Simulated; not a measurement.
# AlH6PSi: structure from calculated spectroscopic constants

These gas-phase data were calculated for one isomer of AlH6PSi at PBE0-D3(BJ)/def2-SVP (harmonic, unscaled wavenumbers; equilibrium rotational constants with average atomic masses):

| Property | Result |
| --- | --- |
| rotational constants | 8.262, 2.599, 2.093 GHz |
| all wavenumbers above 1500 cm⁻¹ | 2409, 2245, 2235, 2204, 1946, 1931 |

Candidates:

(1) `[AlH2][PH][SiH3]`, a singlet
(2) `[AlH2][SiH2]P`, a singlet
(3) `[SiH3][AlH][PH2]`, a singlet

Question: Which structure fits?

Answer: Candidate (1). 3 modes lie between 2000 and 2380 cm⁻¹, one for each Si–H bond, while (2) has 2. 1 mode lies between 2250 and 2520 cm⁻¹, one for each P–H bond, while (3) has 2.

The same quantities for all candidates:

```
     rotational constants (GHz)         wavenumbers above 1500 cm⁻¹  E above the lowest, PBE0-D3(BJ)/def2-SVP (kcal/mol)
(1)         8.262, 2.599, 2.093  2409, 2245, 2235, 2204, 1946, 1931                                                  0.0
(2)         8.273, 2.233, 1.876  2399, 2383, 2218, 2208, 1929, 1917                                                 11.7
(3)           11.9, 1.751, 1.57  2426, 2407, 2214, 2206, 2196, 1917                                                  4.3
```

Each candidate is one conformer. Programs: an electronic-structure code.

Run times: 8 timed runs behind this (inputs of 9 atoms) took 10 to 90 s of wall time each (median 68 s), on one thread of AMD EPYC 7R43 (Zen 3). Launch command: `dft run input.yaml --threads 1 --pin off --max-ram 2610MiB --events-out events.jsonl --progress --plain --runs-dir runs`. The hosts were shared, so the times are rough. The program was a development build.
